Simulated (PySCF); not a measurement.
A series of related molecules.

All values: PBE0/def2-SVPD (PySCF) at GFN2-xTB geometries, gas phase, one conformer each. Core orbitals are frozen in the response; Δα² is half the sum of the squared differences of the principal polarisabilities.

(1) Rank by HOMO–LUMO gap, highest first.
A. cyclopropylamine, `NC1CC1`
B. isopropylamine, `CC(C)N`
C. 2,2,2-trifluoroethylamine, `NCC(F)(F)F`
D. allylamine, `C=CCN`

(2) Rank by mean static polarisability, lowest first.
A. isopropylamine (`CC(C)N`)
B. cyclobutylamine (`NC1CCC1`)
C. tert-butylamine (`CC(C)(C)N`)
D. cyclopropylamine (`NC1CC1`)
E. 2,2,2-trifluoroethylamine (`NCC(F)(F)F`)

Answers

(1) C (8.14 eV), B (7.59 eV), A (7.36 eV), D (7.19 eV).

(2) E (5.60 Å³), D (6.54 Å³), A (7.21 Å³), B (8.22 Å³), C (8.92 Å³).

All values together:

```json
{"SMILES": "CC(C)(C)N", "formula": "C4H11N", "μ (D)": "1.17", "HOMO (eV)": "-6.82", "LUMO (eV)": "0.57", "α (Å³)": "8.92", "Δα (Å³)": "0.21", "electrons": "42", "α per electron (Å³)": "0.212"}
{"SMILES": "CC(C)N", "formula": "C3H9N", "μ (D)": "1.24", "HOMO (eV)": "-6.86", "LUMO (eV)": "0.73", "α (Å³)": "7.21", "Δα (Å³)": "0.87", "electrons": "34", "α per electron (Å³)": "0.212"}
{"SMILES": "C=CCN", "formula": "C3H7N", "μ (D)": "1.23", "HOMO (eV)": "-6.97", "LUMO (eV)": "0.22", "α (Å³)": "7.10", "Δα (Å³)": "2.97", "electrons": "32", "α per electron (Å³)": "0.222"}
{"SMILES": "NCC(F)(F)F", "formula": "C2H4F3N", "μ (D)": "3.09", "HOMO (eV)": "-7.65", "LUMO (eV)": "0.49", "α (Å³)": "5.60", "Δα (Å³)": "0.74", "electrons": "50", "α per electron (Å³)": "0.112"}
{"SMILES": "NC1CC1", "formula": "C3H7N", "μ (D)": "1.18", "HOMO (eV)": "-6.45", "LUMO (eV)": "0.91", "α (Å³)": "6.54", "Δα (Å³)": "1.04", "electrons": "32", "α per electron (Å³)": "0.204"}
{"SMILES": "NC1CCC1", "formula": "C4H9N", "μ (D)": "1.18", "HOMO (eV)": "-6.66", "LUMO (eV)": "0.81", "α (Å³)": "8.22", "Δα (Å³)": "1.37", "electrons": "40", "α per electron (Å³)": "0.205"}
```

Conformers: `[CH3:1][CH:2]([CH3:3])[NH2:4]` with C1–C2–N4–H -179° and -60°; `[CH2:1]=[CH:2][CH2:3][NH2:4]` with C1–C2–C3–N4 -133°, C2–C3–N4–H -179° and 62°; `[NH2:1][CH2:2][C:3]([F:4])([F:5])[F:6]` with H–N1–C2–C3 178° and -61°; `[NH2:1][CH:2]1[CH2:3][CH2:4]1` with H–N1–C2–C3 35° and 155°; `[NH2:1][CH:2]1[CH2:3][CH2:4][CH2:5]1` with H–N1–C2–C3 -56° and -175°, N1–C2–C3–C4 135°, C2–C3–C4–C5 -12°, C3–C4–C5–C2 12°, N1–C2–C5–C4 -131°.

How closely does the mean polarisability follow the number of electrons in this set?

The correlation coefficient is -0.14; α per electron runs from 0.112 to 0.222 Å³.

Cost: 6 timed runs behind this (TDDFT PBE0/def2-SVPD; inputs of 10 to 16 atoms) needed 8 to 26 s of wall time each (median 13 s), on one thread (processor not recorded).
